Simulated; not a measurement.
# Isomers of C4H9NO

3 of its isomers, all singlets with charge 0: A = butyramide `CCCC(N)=O`; B = isobutyramide `CC(C)C(N)=O`; C = dimethylacetamide `CC(=O)N(C)C`.

Shapes, held fixed at every level: PBE0-D4/def2-TZVP. Flexible molecules stand in one conformer, not always the lowest. Programs: an electronic-structure code.

Enthalpies at 298 K in kJ/mol, with harmonic thermal terms from PBE0-D4/def2-TZVP. Measured gas-phase heats of formation: A CRC Handbook of Chemistry and Physics; B CRC Handbook of Chemistry and Physics; C CRC Handbook of Chemistry and Physics.

```
               level                   kind  B − A  C − A
r2SCAN-D4/def2-TZVPP               meta-GGA   -4.9  +46.2
   B2PLYP/def2-TZVPP          double hybrid   -3.6  +47.3
      MP2/def2-TZVPP    perturbation theory   -8.0  +49.0
    CCSD(T)/def2-SVP  coupled cluster or CI   -6.9  +41.5
       CCSD/def2-SVP  coupled cluster or CI   -5.7  +44.1
     CCSD/def2-TZVPP  coupled cluster or CI   -5.0  +50.8
CCSD(T)/CBS estimate  coupled cluster or CI   -5.7  +49.9
            measured             experiment   -0.6  +54.0
```

Experiment puts B lowest of these. All levels agree on that. Mean absolute errors: CCSD/def2-TZVPP 3.8; CCSD(T)/CBS estimate 4.6; B2PLYP/def2-TZVPP 4.9; r2SCAN-D4/def2-TZVPP 6.0; MP2/def2-TZVPP 6.2; CCSD/def2-SVP 7.5; CCSD(T)/def2-SVP 9.4 kJ/mol. The CBS estimate extrapolates MP2 from def2-TZVPP and def2-QZVPP and adds CCSD(T) − MP2 in the triple-zeta set, cores frozen. Gaps this small can turn on the conformers taken.

Timing: 15 of the runs behind this (inputs of 15 atoms) took 2.3 s to 5.4 min of wall time each (median 6.5 s), on one NVIDIA H100 GPU, with 2 threads of AMD EPYC 7R13. For example: r2SCAN-D4/def2-TZVPP single point (3 runs), 2.5 to 11 s each; PBE0-D4/def2-TZVP vibrational analysis (3 runs), 82 s to 5.4 min each. Each time covers all that its run computed. The hosts and some GPUs were shared, so the times are rough. The program was a development build.
